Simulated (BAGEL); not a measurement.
**C2HNS (n.equiv.cchs) at HF/STO-3G (density fitting with qzvpp-jkfit)**

What is the energy change on altering one bond length of C2HNS (n.equiv.cchs) at HF/STO-3G (density fitting with qzvpp-jkfit)? 

Program for the calculation: BAGEL 1.2.2.

3 further runs of the same task are left out: 3 that didn't finish.

### 1 Starting point

C2HNS has 5 atoms, charge 0, and is taken as a singlet. As SMILES, `N#CC=S`. The shape is that of a GFN2-xTB optimisation.

Bond lengths: N1–C2 1.148 Å, C2–C3 1.402 Å, C3–S4 1.624 Å, C3–H5 1.087 Å. Angles: N1–C2–C3 178.8°, C2–C3–S4 122.3°, C2–C3–H5 116.6°, S4–C3–H5 121.2°.

### 2 The energy at HF/STO-3G (density fitting with qzvpp-jkfit)

job.json reads:

```json
{ "bagel": [

{
  "title": "molecule",
  "basis": "sto-3g",
  "df_basis": "qzvpp-jkfit",
  "angstrom": "true",
  "geometry": [
    { "atom": "N", "xyz": [      -1.053360,      -0.094360,       1.733910 ] },
    { "atom": "C", "xyz": [      -0.444470,      -0.097610,       0.760450 ] },
    { "atom": "C", "xyz": [       0.295970,      -0.071730,      -0.429310 ] },
    { "atom": "S", "xyz": [       0.387780,       1.252240,      -1.365740 ] },
    { "atom": "H", "xyz": [       0.814090,      -0.988550,      -0.699310 ] }
  ]
},

{
  "title": "hf"
},

{
  "title": "print",
  "file": "orbitals.molden",
  "orbitals": "true"
}

]}
```

The run is started by

```
BAGEL_NUM_THREADS=1 BAGEL job.json > job.out
```

Output:

```text
* using 1 threads per process

  ===============================================================
  ===============================================================

  *** Geometry ***

  { "atom" : "N", "xyz" : [     -1.990562,     -0.178315,      3.276615 ] },
  { "atom" : "C", "xyz" : [     -0.839927,     -0.184456,      1.437042 ] },
  { "atom" : "C", "xyz" : [      0.559302,     -0.135550,     -0.811278 ] },
  { "atom" : "S", "xyz" : [      0.732798,      2.366391,     -2.580875 ] },
  { "atom" : "H", "xyz" : [      1.538407,     -1.868089,     -1.321504 ] },

  Number of auxiliary basis functions:      373

  Since a DF basis is specified, we compute 2- and 3-index integrals:
    o Being stored without compression. Storage requirement is 0.002 GB

  Number of basis functions:       25
  Number of electrons      :       36

    * METHOD: MOLECULE                             0.07

  *** RHF ***

  === Nuclear Repulsion ===
   117.3646696682

      * DIIS with orbital gradients will be used.

  === RHF iteration (sto-3g) ===
      0       -522.01602387          0.03643608           0.01
      1       -522.05270496          0.03473273           0.01
      2       -522.22057084          0.00201345           0.01
      3       -522.22186060          0.00088160           0.01
      4       -522.22212836          0.00028785           0.01
      5       -522.22217304          0.00010090           0.01
      6       -522.22218028          0.00003325           0.01
      7       -522.22218099          0.00001357           0.01
      8       -522.22218107          0.00000757           0.01
      9       -522.22218108          0.00000316           0.01
     10       -522.22218109          0.00000048           0.01
     11       -522.22218109          0.00000019           0.01
     12       -522.22218109          0.00000007           0.01
     13       -522.22218109          0.00000002           0.01
     14       -522.22218109          0.00000001           0.01
    * SCF iteration converged.

    * Permanent dipole moment:
           (   -0.567127,     0.101389,     0.843435) a.u.

    * METHOD: HF                                   0.17

    * METHOD: PRINT                                0.00

  ===============================================================
```

Wall time 0.4 s (1 thread of Arm Neoverse V2, shared host).

### 3 The distorted shape at the same level

calc.json reads:

```json
{ "bagel" : [

{
  "title" : "molecule",
  "basis" : "sto-3g",
  "df_basis" : "qzvpp-jkfit",
  "angstrom" : true,
  "geometry" : [
    { "atom" : "N", "xyz" : [   -1.131064,    0.043139,    1.774403 ] },
    { "atom" : "C", "xyz" : [   -0.522174,    0.039889,    0.800943 ] },
    { "atom" : "C", "xyz" : [    0.218266,    0.065769,   -0.388817 ] },
    { "atom" : "S", "xyz" : [    0.310076,    1.389739,   -1.325247 ] },
    { "atom" : "H", "xyz" : [    0.814090,   -0.988550,   -0.699310 ] }
  ]
},
{
  "title" : "hf"
},
{
  "title" : "print",
  "file" : "orbitals.molden",
  "orbitals" : true
}

]}
```

The run is started by

```
BAGEL_NUM_THREADS=1 BAGEL calc.json > calc.out
```

Output:

```text
* using 1 threads per process

  ===============================================================
  ===============================================================

  *** Geometry ***

  { "atom" : "N", "xyz" : [     -2.137401,      0.081521,      3.353136 ] },
  { "atom" : "C", "xyz" : [     -0.986766,      0.075379,      1.513563 ] },
  { "atom" : "C", "xyz" : [      0.412463,      0.124285,     -0.734758 ] },
  { "atom" : "S", "xyz" : [      0.585959,      2.626226,     -2.504354 ] },
  { "atom" : "H", "xyz" : [      1.538407,     -1.868089,     -1.321504 ] },

  Number of auxiliary basis functions:      373

  Since a DF basis is specified, we compute 2- and 3-index integrals:
    o Being stored without compression. Storage requirement is 0.002 GB

  Number of basis functions:       25
  Number of electrons      :       36

    * METHOD: MOLECULE                             0.07

  *** RHF ***

  === Nuclear Repulsion ===
   116.6641116891

      * DIIS with orbital gradients will be used.

  === RHF iteration (sto-3g) ===
      0       -521.99578270          0.03695776           0.01
      1       -522.02651353          0.03590673           0.01
      2       -522.20382494          0.00199389           0.01
      3       -522.20523232          0.00085522           0.01
      4       -522.20547451          0.00029822           0.01
      5       -522.20551965          0.00010547           0.01
      6       -522.20552764          0.00003306           0.01
      7       -522.20552834          0.00001449           0.01
      8       -522.20552843          0.00000845           0.01
      9       -522.20552845          0.00000343           0.01
     10       -522.20552846          0.00000051           0.01
     11       -522.20552846          0.00000022           0.01
     12       -522.20552846          0.00000008           0.01
     13       -522.20552846          0.00000002           0.01
     14       -522.20552846          0.00000001           0.01
    * SCF iteration converged.

    * Permanent dipole moment:
           (   -0.561385,     0.128479,     0.818075) a.u.

    * METHOD: HF                                   0.16

    * METHOD: PRINT                                0.00

  ===============================================================
```

Wall time 0.38 s (1 thread of Arm Neoverse V2, shared host).

### 4 What came out

Level: HF/STO-3G (density fitting with qzvpp-jkfit).

```
                                                         quantity          value
                                        first shape: total energy  -522.22218 Eh
                                       first shape: dipole moment         2.60 D
                                         first shape: HOMO energy       -7.77 eV
                                         first shape: LUMO energy        3.60 eV
                                       first shape: HOMO–LUMO gap       11.37 eV
                                    distorted shape: total energy  -522.20553 Eh
                                   distorted shape: dipole moment         2.54 D
                                     distorted shape: HOMO energy       -7.66 eV
                                     distorted shape: LUMO energy        3.67 eV
                                   distorted shape: HOMO–LUMO gap       11.33 eV
energy change with the C3–H5 bond stretched from 1.087 to 1.250 Å       0.453 eV
```

What this shows: With the C3–H5 bond stretched from 1.087 to 1.250 Å the energy rises by 0.45 eV (43.7 kJ/mol). The first shape isn't relaxed at this level, so the change isn't measured from a minimum. The minimal basis adds a large error of its own.
